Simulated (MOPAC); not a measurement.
# NSF3 (thiazyl trifluoride) at AM1

Aim: the adiabatic ionisation energy of NSF3 (thiazyl trifluoride) at AM1, from 2 runs. 

Program for the calculation: MOPAC 23.2.5.

7 further runs of the same task are left out: 7 set aside as unsound or not needed.

## Step 1: Starting point

The species is NSF3 (5 atoms), meant as a singlet with charge 0. SMILES: `N#S(F)(F)F`. All atoms were displaced at random from a relaxed shape. The run starts from this shape.

Bond lengths: N1–S2 1.418 Å, S2–F3 1.617 Å, S2–F4 1.614 Å, S2–F5 1.638 Å. Angles: N1–S2–F3 123.1°, N1–S2–F4 123.6°, N1–S2–F5 123.9°, F3–S2–F4 92.8°, F3–S2–F5 92.2°, F4–S2–F5 92.3°.

## Step 2: A geometry optimisation at AM1

The input, calc.mop:

```
GNORM=0.05 DISP CYCLES=300 PRECISE MULLIK AM1 AUX(PRECISION=6) THREADS=1
optimise of F3NS
N#S(F)(F)F
N     -0.361183    -0.014455     1.630285
S     -0.059417     0.000481     0.244829
F      1.050164    -0.965382    -0.426767
F     -1.144536    -0.310777    -0.908063
F      0.510226     1.312951    -0.552243
```

On the command line:

```
$ mopac calc.mop
```

calc.out:

```text
MOPAC v23.2.5
AM1 CALCULATION RESULTS
[...]
 *  GNORM      - EXIT WHEN GRADIENT NORM DROPS BELOW 0.050
[...]
           Empirical Formula: N S F3  =     5 atoms
      MOLECULAR POINT GROUP   :   C1
[...]
 CYCLE:     1 TIME:   0.004 TIME LEFT:  2.00D  GRAD.:   176.236 HEAT: -81.06255
[...]
 CYCLE:    13 TIME:   0.004 TIME LEFT:  2.00D  GRAD.:     0.046 HEAT: -96.39143
[...]
     SCF FIELD WAS ACHIEVED
[...]
                              SUM =        -96.39143 KCAL/MOL = FINAL HEAT OF FORMATION
          TOTAL ENERGY            =      -1855.42858 EV
          ELECTRONIC ENERGY       =      -4559.35309 EV
          CORE-CORE REPULSION     =       2703.92452 EV
          COSMO AREA              =         94.15 SQUARE ANGSTROMS
          COSMO VOLUME            =         77.54 CUBIC ANGSTROMS
          GRADIENT NORM           =          0.04554          =       0.02037 PER ATOM
          IONIZATION POTENTIAL    =         12.471666 EV
          HOMO LUMO ENERGIES (EV) =        -12.472 -1.805
          NO. OF FILLED LEVELS    =         16
          MOLECULAR WEIGHT        =        103.0619         POINT GROUP:  C3v
[...]
                             CARTESIAN COORDINATES
   1    N       -0.339114292    -0.003550034     1.531237225
   2    S       -0.057036477     0.003295358     0.251152405
   3    F        0.997824128    -0.917937060    -0.417580447
   4    F       -1.084199921    -0.296761355    -0.872865522
   5    F        0.480188392     1.238471043    -0.519795354
           Empirical Formula: N S F3  =     5 atoms
      MOLECULAR POINT GROUP   :   C3v
[...]
              NET ATOMIC CHARGES AND DIPOLE CONTRIBUTIONS
  ATOM NO.   TYPE          CHARGE      No. of ELECS.   s-Pop       p-Pop
    1          N          -1.123657        6.1237     1.88171     4.24194
    2          S           2.621587        3.3784     1.10042     2.27799
    3          F          -0.499314        7.4993     1.92839     5.57093
    4          F          -0.499307        7.4993     1.92838     5.57092
    5          F          -0.499309        7.4993     1.92839     5.57092
 DIPOLE           X         Y         Z       TOTAL
 POINT-CHG.     0.168     0.004    -0.760     0.779
 HYBRID         0.088     0.002    -0.401     0.411
 SUM            0.256     0.006    -1.162     1.190
[...]
 * JOB ENDED NORMALLY *
[...]
```

Run time: 0.08 s. Hardware: 1 thread of AMD EPYC 7R13 (Zen 3), shared host.

The path in brief:

| step | energy from the first frame kept (eV) | largest force (eV/Å) |
| --- | --- | --- |
| 0 | 0.0000 | 5.5101 |
| 1 | -0.4310 | 6.3460 |
| 2 | -0.6264 | 0.8675 |
| 3 | -0.6514 | 0.4443 |
| 4 | -0.6605 | 0.3684 |
| 5 | -0.6626 | 0.2824 |
| 6 | -0.6639 | 0.0725 |
| 7 | -0.6642 | 0.1036 |
| 8 | -0.6646 | 0.0536 |
| 9 | -0.6647 | 0.0080 |
| 10 | -0.6647 | 0.0041 |
| 11 | -0.6647 | 0.0023 |
| 12 | -0.6647 | 0.0013 |

After the run. Bond lengths: N1–S2 1.311 Å, S2–F3 1.552 Å, S2–F4 1.552 Å, S2–F5 1.552 Å. Angles: N1–S2–F3 124.3°, N1–S2–F4 124.3°, N1–S2–F5 124.3°, F3–S2–F4 91.3°, F3–S2–F5 91.3°, F4–S2–F5 91.3°.

## Step 3: The doublet cation: a geometry optimisation at AM1

The input, mol.mop:

```
AM1 DISP DOUBLET GNORM=0.05 CHARGE=1 CYCLES=300 THREADS=1 AUX(PRECISION=6)
optimise of F3NS

N -0.339114 1 -0.003550 1 1.531237 1
S -0.057036 1 0.003295 1 0.251152 1
F 0.997824 1 -0.917937 1 -0.417580 1
F -1.084200 1 -0.296761 1 -0.872866 1
F 0.480188 1 1.238471 1 -0.519795 1
```

On the command line:

```
$ mopac mol.mop
```

mol.out:

```text
MOPAC v23.2.5
AM1 CALCULATION RESULTS
[...]
 *  GNORM      - EXIT WHEN GRADIENT NORM DROPS BELOW 0.050
[...]
           Empirical Formula: N S F3  =     5 atoms
      MOLECULAR POINT GROUP   :   C3v
[...]
 CYCLE:     1 TIME:   0.004 TIME LEFT:  2.00D  GRAD.:   333.489 HEAT:  176.9150
[...]
 CYCLE:    52 TIME:   0.000 TIME LEFT:  2.00D  GRAD.:     0.050 HEAT:  154.3767
[...]
     SCF FIELD WAS ACHIEVED
[...]
                              SUM =        154.37667 KCAL/MOL = FINAL HEAT OF FORMATION
          TOTAL ENERGY            =      -1844.55424 EV
          ELECTRONIC ENERGY       =      -4495.96643 EV
          CORE-CORE REPULSION     =       2651.41219 EV
          COSMO AREA              =         96.59 SQUARE ANGSTROMS
          COSMO VOLUME            =         79.49 CUBIC ANGSTROMS
          GRADIENT NORM           =          0.04994          =       0.02233 PER ATOM
          IONIZATION POTENTIAL    =         18.404808 EV
          ALPHA SOMO LUMO (EV)    =        -19.397 -9.416
          BETA  SOMO LUMO (EV)    =        -18.405 -9.355
          NO. OF ALPHA ELECTRONS  =         16
          NO. OF BETA  ELECTRONS  =         15
          MOLECULAR WEIGHT        =        103.0619         POINT GROUP:  C1
[...]
                             CARTESIAN COORDINATES
   1    N       -0.372641484     0.016443084     1.628957407
   2    S       -0.032225213     0.005867156     0.139977272
   3    F        1.006899775    -0.942452494    -0.419748323
   4    F       -1.126043390    -0.341239178    -0.854745891
   5    F        0.509513282     1.286956539    -0.475232446
           Empirical Formula: N S F3  =     5 atoms
      MOLECULAR POINT GROUP   :   C1
[...]
              NET ATOMIC CHARGES AND DIPOLE CONTRIBUTIONS
  ATOM NO.   TYPE          CHARGE      No. of ELECS.   s-Pop       p-Pop
    1          N          -0.467486        5.4675     1.93289     3.53460
    2          S           2.523672        3.4763     1.23342     2.24291
    3          F          -0.369451        7.3695     1.91911     5.45034
    4          F          -0.348745        7.3487     1.91864     5.43011
    5          F          -0.337990        7.3380     1.91858     5.41941
 DIPOLE           X         Y         Z       TOTAL
 POINT-CHG.    -0.336     0.167     1.264     1.318
 HYBRID         0.109    -0.006    -0.612     0.622
 SUM           -0.227     0.161     0.652     0.708
[...]
                    (S**2)  =    0.830490
[...]
 * JOB ENDED NORMALLY *
[...]
```

Run time: 0.18 s. Hardware: 1 thread of AMD EPYC 7R13 (Zen 3), shared host.

Steps, from the record of the run:

| step | energy from the first frame kept (eV) | largest force (eV/Å) |
| --- | --- | --- |
| 0 | 0.0000 | 11.3580 |
| 3 | -0.9530 | 1.2848 |
| 6 | -0.9759 | 0.1508 |
| 9 | -0.9770 | 0.0227 |
| 12 | -0.9772 | 0.0066 |
| 15 | -0.9772 | 0.0036 |
| 18 | -0.9772 | 0.0015 |
| 21 | -0.9772 | 0.0023 |
| 24 | -0.9773 | 0.0063 |
| 27 | -0.9773 | 0.0029 |
| 30 | -0.9773 | 0.0017 |
| 33 | -0.9773 | 0.0018 |
| 36 | -0.9773 | 0.0015 |
| 39 | -0.9773 | 0.0140 |
| 42 | -0.9773 | 0.0020 |
| 45 | -0.9773 | 0.0014 |
| 48 | -0.9773 | 0.0016 |
| 51 | -0.9774 | 0.0013 |

After the run. Bond lengths: N1–S2 1.527 Å, S2–F3 1.514 Å, S2–F4 1.519 Å, S2–F5 1.521 Å. Angles: N1–S2–F3 121.2°, N1–S2–F4 118.7°, N1–S2–F5 117.9°, F3–S2–F4 96.3°, F3–S2–F5 97.7°, F4–S2–F5 100.6°.

## Step 4: Results

At AM1:

| quantity | value |
| --- | --- |
| run 1, AM1: total energy at the end | -68.18574 Eh |
| run 1, AM1: dipole moment | 1.19 D |
| run 1, AM1: HOMO energy | -12.47 eV |
| run 1, AM1: LUMO energy | -1.80 eV |
| run 1, AM1: HOMO–LUMO gap | 10.67 eV |
| run 1, AM1: heat of formation | -96.4 kcal/mol |
| doublet cation: total energy at the end | -67.78612 Eh |
| doublet cation: HOMO energy (over α and β) | -18.41 eV |
| doublet cation: LUMO energy (over α and β) | -9.42 eV |
| doublet cation: heat of formation | 154.4 kcal/mol |
| doublet cation: ⟨S²⟩ | 0.830 |
| adiabatic ionisation energy (to the doublet cation, no zero-point term) | 10.874 eV |

**Reading.** The adiabatic ionisation energy (to the doublet cation, no zero-point term) is 10.87 eV (251 kcal/mol). The optimisation (run 1, AM1) took 12 steps and changed the energy by -0.665 eV. The optimisation (doublet cation) took 51 steps and changed the energy by -0.977 eV.
